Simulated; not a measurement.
Compare A (`CC(=O)C#N`) with its isomer B (`C=C1OC1=N`).

Gas-phase electronic energies from the program, PBE0-D4/def2-TZVP geometries. CBS: MP2 limit from def2 TZ/QZ plus the TZ coupled-cluster correction, frozen cores. This one scheme is used for every species. DFT in def2-TZVPP. B3LYP here is the variant with VWN-RPA as its local correlation; programs differ in this. One conformer a species, not always the lowest.

A:

```xyz
8

C    -0.220   -0.184   -0.931
C     0.004    0.605    0.317
O    -0.122    1.792    0.426
C     0.415   -0.198    1.488
N     0.734   -0.840    2.387
H     0.696   -0.719   -1.196
H    -0.518    0.483   -1.738
H    -0.990   -0.940   -0.754
```

B:

```xyz
8

C    -0.4154   -1.2995   -0.8138
C     0.0522   -0.4025    0.0190
O     0.8304   -0.3690    1.1897
C     0.3570    0.8086    0.6540
N     0.4487    2.0032    0.9675
H    -1.0102   -0.9840   -1.6592
H    -0.2137   -2.3524   -0.6663
H    -0.0490    2.5957    0.3092
```

(1) Which is lower in electronic energy at CCSD(T)/CBS, and by how much? (An estimate is asked.)

(2) Give E(B) − E(A) in kJ/mol with HF/def2-TZVPP, BLYP-D4, PBE-D4, MP2/def2-TZVPP, B3LYP, CCSD(T)/def2-SVP, PBE0-D4. (An estimate is asked.)

(3) Does the order hold for the free energy at 298.15 K (harmonic terms from PBE0-D4)? (Best estimate.)

Largest T1 diagnostic: 0.016.

## Answers

(1) The calculation gave: A, by 194.6 kJ/mol.

(2) Computed: HF/def2-TZVPP 231.2, BLYP-D4 176.2, PBE-D4 150.8, MP2/def2-TZVPP 204.5, B3LYP 181.1, CCSD(T)/def2-SVP 221.5, PBE0-D4 160.7. None reverses the order clearly.

(3) Computed: Yes: G(B) − G(A) = +199.2 kJ/mol, for one conformer each.

At CCSD(T), def2-SVP lies +27.0 kJ/mol from the extrapolated value and def2-TZVPP +5.9 kJ/mol. From r2SCAN to r2SCAN0 (25 % exact exchange), in def2-TZVPP and without D4, E(B) − E(A) moves by +5.5 kJ/mol.

Wall times of runs on species here (8 atoms): BLYP-D4/def2-TZVPP single point (2 runs), 1.5 to 1.9 s each on 2 threads; PBE0-D4/def2-TZVPP single point (2 runs), 2.1 to 2.6 s each on 2 threads; PBE0-D4/def2-TZVP relaxation (2 runs), 15 to 29 s each on 2 threads, plus one NVIDIA H100 GPU for one of the runs; PBE0-D4/def2-TZVP vibrational analysis (2 runs), 73 to 96 s each on 2 threads, plus one NVIDIA H100 GPU for one of the runs. They ran on AMD EPYC 7R13 or Arm Neoverse V2. The hosts and some GPUs were shared, and the program was a development build.
